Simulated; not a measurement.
A set of cells, compared by their volume per atom.

Cell A: ZrAl3 (Cu3Au type, Pm-3m), 4 atoms in the cell; this is a cell whose start was taken from, or built on, an entry of a structure database, and that this text hasn't matched to a measured one, k-point mesh 12×12×12 on the run's own vectors.
```xyz
4
Lattice="4.1059 0.0000 0.0000 0.0000 4.1059 0.0000 0.0000 0.0000 4.1059" Properties=species:S:1:pos:R:3 pbc="T T T"
Zr     0.0000     0.0000     0.0000
Al     0.0000     2.0530     2.0530
Al     2.0530     0.0000     2.0530
Al     2.0530     2.0530     0.0000
```

Cell B: ZrAl3 (I4/mmm), 8 atoms in the cell, k-point mesh 12×12×12 on the run's own vectors.
```
CELL_PARAMETERS angstrom
      0.00000    -4.01753     0.00000
      4.01753     0.00000     0.00000
     -2.00877     2.00877     8.65840
ATOMIC_POSITIONS crystal
  Zr 0.88121 0.88121 0.76242
  Zr 0.11879 0.11879 0.23758
  Al 0.00000 0.50000 0.00000
  Al 0.50000 0.00000 0.00000
  Al 0.75000 0.25000 0.50000
  Al 0.25000 0.75000 0.50000
  Al 0.62524 0.62524 0.25047
  Al 0.37476 0.37476 0.74953
```

Plane-wave PAW calculations with the program, its default PAW set. Each column's cells are at rest at that level. No structure search was made; lower ones may exist. The meshes named are those of the closing points.

Values (Å³):

| system | PBE |
|---|---|
| A | 17.31 |
| B | 17.47 |

With PBE the value of B exceeds that of A by 0.16 Å³.
